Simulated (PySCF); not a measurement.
**One shape, several levels: CH2N2 (methanediimine)**

Wanted: a comparison of 5 runs (HF/6-311+G**, CAM-B3LYP/STO-3G, M06-2X/6-31G, PBE0/def2-SVP, SVWN5/cc-pVTZ) of CH2N2 (methanediimine). 

The results are computed with PySCF 2.14.0.

## (1) Starting point

CH2N2: 5 atoms, total charge 0, spin state singlet. As SMILES, `N=C=N`. The shape is that of a PBE0-D4/def2-TZVP optimisation.

Bond lengths: N1–C2 1.217 Å, C2–N3 1.217 Å, N1–H4 1.010 Å, N3–H5 1.010 Å. Angles: N1–C2–N3 171.2°, C2–N1–H4 119.5°, C2–N3–H5 119.5°.

## (2) Energy and forces at HF/6-311+G(d,p) (run 1)

calc.py

```python
# N=C=N
from pyscf import gto, scf

mol = gto.M(
    atom='''
N     -2.311154    -0.372465    -0.066122
C     -0.015288    -0.263844    -0.142977
N      2.262607    -0.464646    -0.387337
H     -3.340922     1.176449    -0.495373
H      3.404776    -0.075476     1.091808
''',
    max_memory=1860,
    unit='bohr',
    verbose=3,
    basis='6-311+g**',
    charge=0,
)

calc0 = scf.RHF(mol)
calc0.conv_tol = 1e-10
calc0.kernel()
if not calc0.converged:
    calc0 = calc0.newton().run(calc0.mo_coeff, calc0.mo_occ)

e_tot = calc0.e_tot
print(f'total energy: {e_tot:.8f} hartree')
grad = calc0.nuc_grad_method().kernel()
calc0.analyze()
```

Started as:

```sh
$ OMP_NUM_THREADS=1 python calc.py
```

The log of the run:

```text
converged SCF energy = -147.942388876682
[... 17 lines left out ...]
MO #8   energy= -0.589876791742062 occ= 2
[... 9 lines left out ...]
MO #18  energy= 0.183388680931311  occ= 0
[... 9 lines left out ...]
MO #28  energy= 0.523424015566476  occ= 0
[... 9 lines left out ...]
MO #38  energy= 1.08840264705551   occ= 0
[... 9 lines left out ...]
MO #48  energy= 1.72577527478494   occ= 0
[... 9 lines left out ...]
MO #58  energy= 2.82954549443851   occ= 0
[... 9 lines left out ...]
MO #68  energy= 3.62722746908506   occ= 0
[... 9 lines left out ...]
MO #78  energy= 37.2750783384734   occ= 0
[... 6 lines left out ...]
Dipole moment(X, Y, Z, Debye):  0.12264,  2.11814,  1.14724
```

It took 3.6 s on 1 thread of Arm Neoverse V1, shared host; peak memory 0.15 GiB.

## (3) Energy and gradient at CAM-B3LYP/STO-3G (run 2)

calc.py

```python
from pyscf import gto, dft

mol = gto.M(
    atom='''
N     -2.311154    -0.372465    -0.066122
C     -0.015288    -0.263844    -0.142977
N      2.262607    -0.464646    -0.387337
H     -3.340922     1.176449    -0.495373
H      3.404776    -0.075476     1.091808
''',
    unit='bohr',
    basis='sto-3g',
    spin=0,
    verbose=3,
    charge=0,
    max_memory=1860,
)

mf = dft.RKS(mol, xc='cam-b3lyp')
mf.conv_tol = 1e-10
mf.grids.level = 5
mf.kernel()
if not mf.converged:
    mf = mf.newton().run(mf.mo_coeff, mf.mo_occ)

energy = mf.e_tot
print('E = %.10f Eh' % energy)
grad = mf.nuc_grad_method().kernel()
mf.analyze()
```

Started as:

```sh
$ OMP_NUM_THREADS=1 python calc.py
```

The log of the run:

```text
converged SCF energy = -146.706271360422
E = -146.7062713604 Eh
--------------- RKS gradients ---------------
         x                y                z
0 N     0.0512269632     0.0411170538    -0.0104239910
1 C    -0.0010737009    -0.0184886580    -0.0100073815
2 N    -0.0477770678     0.0181876367     0.0425363669
3 H     0.0220716126    -0.0331733386     0.0100180065
4 H    -0.0244481898    -0.0076427637    -0.0321232088
----------------------------------------------
**** MO energy ****
MO #1   energy= -14.2158176466365  occ= 2
MO #2   energy= -14.2157698076768  occ= 2
MO #3   energy= -10.1814933832697  occ= 2
MO #4   energy= -1.00560538327022  occ= 2
MO #5   energy= -0.934982030697264 occ= 2
MO #6   energy= -0.620615775115001 occ= 2
MO #7   energy= -0.565338649416672 occ= 2
MO #8   energy= -0.422510244765374 occ= 2
MO #9   energy= -0.413127599573014 occ= 2
MO #10  energy= -0.253489541403553 occ= 2
MO #11  energy= -0.251657325029895 occ= 2
MO #12  energy= 0.184163758531491  occ= 0
MO #13  energy= 0.185637375401734  occ= 0
MO #14  energy= 0.402230625889097  occ= 0
MO #15  energy= 0.502074245887366  occ= 0
MO #16  energy= 0.586271897440684  occ= 0
MO #17  energy= 1.09532267184816   occ= 0
 ** Mulliken atomic charges  **
charge of    0N =     -0.24264
charge of    1C =      0.15805
charge of    2N =     -0.24266
charge of    3H =      0.16363
charge of    4H =      0.16362
Dipole moment(X, Y, Z, Debye):  0.10498,  1.81384,  0.98242
```

It took 4.2 s on 1 thread of Arm Neoverse V1, shared host; peak memory 0.26 GiB.

## (4) Energy and forces at M06-2X/6-31G (run 3)

job.py

```python
import pyscf.grad
from pyscf import gto, dft

mol = gto.M(
    atom='''
N       -1.223010      -0.197100      -0.034990
C       -0.008090      -0.139620      -0.075660
N        1.197320      -0.245880      -0.204970
H       -1.767940       0.622550      -0.262140
H        1.801730      -0.039940       0.577760
''',
    max_memory=1860,
    verbose=4,
    basis='6-31g',
    spin=0,
    charge=0,
)

mf = dft.RKS(mol)
mf.xc = 'm06-2x'
mf.grids.level = 5
mf.conv_tol = 1e-10
mf.kernel()
if not mf.converged:
    mf = mf.newton().run(mf.mo_coeff, mf.mo_occ)

e_tot = mf.e_tot
print('E(%s) = %.9f' % ('M06-2X', e_tot))
grad = mf.Gradients().kernel()
dip = mf.dip_moment()
pop, q = mf.mulliken_pop()
```

Started as:

```sh
$ OMP_NUM_THREADS=1 python job.py
```

The log of the run:

```text
PySCF version 2.14.0

[... 74 lines left out ...]
converged SCF energy = -148.648243601944
[... 13 lines left out ...]
Dipole moment(X, Y, Z, Debye):  0.13463,  2.32462,  1.25910
[... 37 lines left out ...]
charge of    4H =      0.33636
```

Run time: 7.5 s. Hardware: 1 thread of Arm Neoverse V1, shared host; peak memory 0.37 GiB.

Run 4 isn't shown in full; the table further down has it.

## (5) Energy and forces at SVWN5/cc-pVTZ (run 5)

calc.py

```python
from pyscf import gto, dft

mol = gto.M(
    atom='''
N     -1.223010    -0.197100    -0.034990
C     -0.008090    -0.139620    -0.075660
N      1.197320    -0.245880    -0.204970
H     -1.767940     0.622550    -0.262140
H      1.801730    -0.039940     0.577760
''',
    spin=0,
    basis='cc-pvtz',
    verbose=3,
    max_memory=1860,
)

mf = dft.RKS(mol)
mf.xc = 'svwn'
mf.conv_tol = 1e-10
mf.grids.level = 5
mf.kernel()
if not mf.converged:
    mf = mf.newton().run(mf.mo_coeff, mf.mo_occ)

energy = mf.e_tot
print('E = %.10f Eh' % energy)
grad = mf.nuc_grad_method().kernel()
dip = mf.dip_moment()
pop, q = mf.mulliken_pop()
```

Started as:

```sh
$ OMP_NUM_THREADS=1 python calc.py
```

The log of the run:

```text
converged SCF energy = -147.609873434771
[... 9 lines left out ...]
Dipole moment(X, Y, Z, Debye):  0.10084,  1.74255,  0.94386
[... 124 lines left out ...]
charge of    4H =      0.18312
```

Run time: 20 s. Hardware: 1 thread of Arm Neoverse V1, shared host; peak memory 0.68 GiB.

## (6) All runs side by side

```tsv
run	level	integration grid	energy (Eh)	dipole moment (D)	HOMO energy (eV)	LUMO energy (eV)	wall time
1	HF/6-311+G**	–	-147.942389	2.41	-11.61	1.54	3.6 s
2	CAM-B3LYP/STO-3G	5	-146.706271	2.07	-6.85	5.01	4.2 s
3	M06-2X/6-31G	5	-148.648244	2.65	-9.13	1.96	7.5 s
4	PBE0/def2-SVP	5	-148.500778	2.12	-8.01	1.04	7.5 s
5	SVWN5/cc-pVTZ	5	-147.609873	1.98	-6.98	-0.41	20 s
```

## (7) Summary of results

```
                       quantity          value
            run 5: total energy  -147.60987 Eh
           run 5: dipole moment         1.98 D
             run 5: HOMO energy       -6.98 eV
             run 5: LUMO energy       -0.41 eV
           run 5: HOMO–LUMO gap        6.57 eV
run 5: largest force on an atom     0.456 eV/Å
```

The dipole moment (its size) runs from 1.98 D (SVWN5/cc-pVTZ) to 2.65 D (M06-2X/6-31G). The two ends differ in method and basis. The HOMO–LUMO gap runs from 6.57 eV (SVWN5/cc-pVTZ) to 13.16 eV (HF/6-311+G**). Totals of different functionals can't be ranked against each other. In run 2 the basis is minimal, so the values are rough. All runs together took 42 s, the longest 20 s.
